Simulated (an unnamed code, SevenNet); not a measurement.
**Tetragonal perovskite KNbO3 (high-temperature phase): properties by level of theory**

```csv
level (code),lattice constant a (Å),lattice parameter c (Å)
SevenNet-0,4.026,4.225
LDA (unnamed code),3.943,3.995
PBE-D3(BJ) (unnamed code),3.983,4.113
r²SCAN+rVV10 (unnamed code),3.970,4.072
HSE06 (unnamed code),3.954,4.150
PBE0 (unnamed code),3.954,4.145
```

Caveats: the relaxation could not lower the start's symmetry, so the cell can be a saddle point above a distorted one (all rows). The unnamed code's density-functional and Hartree–Fock values are scalar-relativistic unless marked +SOC, with PAW data made under PBE.

The unnamed code is a program for electronic structure.
